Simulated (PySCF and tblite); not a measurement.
Results of a calculation; reference values are marked as such.
2-methoxyethanol, C3H8O2, numbered as in [CH3:1][O:2][CH2:3][CH2:4][OH:5].

The ensemble was built from 150 distance-geometry starts (ETKDG and KDG, MMFF94s, GFN2-xTB) and rests on GFN2-xTB geometries. Weights use B3LYP-D3(BJ)/pcSseg-1 (IEF-PCM, acetonitrile) energies plus GFN2-xTB zero-point and thermal terms (modes under about 100 cm⁻¹ blended into free rotors). Symmetry numbers and mirror images are counted. Conformers within 3 kcal/mol (GFN2-xTB free energy) were kept, 10 at most. Couplings: B3LYP/6-31G* with pcJ-1 on H (gas phase; spin-dipole term only for pairs with B, N, F, Si or P). Couplings are for ¹H; a prime marks the second kind of pair between the same two sets of atoms. H–H couplings come out 0.1 to 0.9 Hz lower than with pcJ-1 on all atoms. Run with PySCF (density fitting) and tblite.

Torsions listed: C1–O2–C3–C4, O2–C3–C4–O5, C3–C4–O5–H5. Of a mirror pair one member is shown.

| conformer | shape | weight % |
| --- | --- | --- |
| 1 | 179°, -63°, 51° | 71.5 |
| 2 | 80°, 58°, -40° | 17.7 |
| 3 | -178°, -177°, 62° | 5.3 |
| 4 | 180°, 180°, 180° | 1.4 |
| 5 | -70°, 82°, 60° | 1.2 |

Not shown: 4 more, 2.9 % in all.

Give the couplings in each conformer and the averages at 298.15 K (pairs that fast motion interchanges averaged).


```tsv
coupling	pairs	1	2	3	4	5	average (Hz)
²J(H1,H1)	3	-10.9	-11.1	-10.8	-10.8	-10.9	-10.9
²J(H3,H3)	1	-9.0	-12.7	-7.5	-7.9	-13.5	-9.7
³J(H3,H4)	2	2.1	2.4	10.9	10.8	0.2	2.9
³J(H3,H4′)	2	5.9	6.3	5.1	5.3	5.9	5.9
²J(H4,H4)	1	-11.8	-11.9	-11.5	-6.9	-13.3	-11.7
³J(H4,H5)	2	7.6	6.3	9.3	1.5	8.6	7.3
```


Conformer gaps in pcSseg-1 on xTB geometries can be 2 kcal/mol off for S=O, P=O and other polar bonds.

The run behind this (13 atoms in its input) took 2.2 min of wall time on one thread of Intel Xeon Platinum 8581C. The host was shared with other jobs, which can slow a run.
